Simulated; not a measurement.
Gas-phase enthalpy of formation at 298 K, by the atomisation route, of CCCCCO (SMILES; C5H12O). Structures are relaxed separately at B3LYP-D3(BJ)/def2-TZVP, one conformer each, not searched for the lowest. Cores are frozen in the correlated levels unless marked. UHF or UKS for open shells. Spin-orbit coupling is left out. No relativistic terms. CBS(X,Y): correlation extrapolated as X^-3; Hartree-Fock from the larger set. Thermal terms are rigid-rotor harmonic-oscillator values from B3LYP-D3(BJ) frequencies at 298.15 K and 1 atm. 1 Eh = 627.5095 kcal/mol.

| species | count | E, CCSD(T)/CBS(cc-pVTZ,cc-pVQZ) (Eh) | E, PBE/def2-TZVPD (Eh) | measured ΔHf at 0 K (kcal/mol) | H(298) - H(0) of the element (kcal/mol) |
|---|---|---|---|---|---|
| CCCCCO | 1 | -272.64614 | -272.71745 | - | - |
| C atom | 5 | -37.78949 | -37.79605 | 169.98 | 0.25 |
| H atom | 12 | -0.49995 | -0.49962 | 51.63 | 1.01 |
| O atom | 1 | -75.00383 | -75.01069 | 58.99 | 1.04 |

Molecule: zero-point energy 103.65, H(298) - H(0) 5.73 kcal/mol. The route leaves out scalar relativity and anharmonic zero-point terms, the atoms' spin-orbit terms, and in the frozen-core level the core correlation. Atomic data: G2/97 table in ASE.

Measured: -70.4 kcal/mol (CRC Handbook, as tabulated in the package chemicals). This is an older compilation, not checked against later work.

Question: Work out De, D0 and ΔHf at 0 and 298 K at both levels, and their errors against the measured value.

Answer: 
The atoms' values sum to 1528.45 (0 K) and 14.41 (thermal), in kcal/mol.
- CCSD(T)/CBS(cc-pVTZ,cc-pVQZ): De = 1691.43; D0 = 1691.43 - 103.65 = 1587.78; ΔHf(0 K) = 1528.45 - 1587.78 = -59.33; ΔHf(298 K) = -59.33 + 5.73 - 14.41 = -68.01; error +2.4.
- PBE/def2-TZVPD: De = 1713.77; D0 = 1713.77 - 103.65 = 1610.12; ΔHf(0 K) = 1528.45 - 1610.12 = -81.67; ΔHf(298 K) = -81.67 + 5.73 - 14.41 = -90.35; error -19.9.
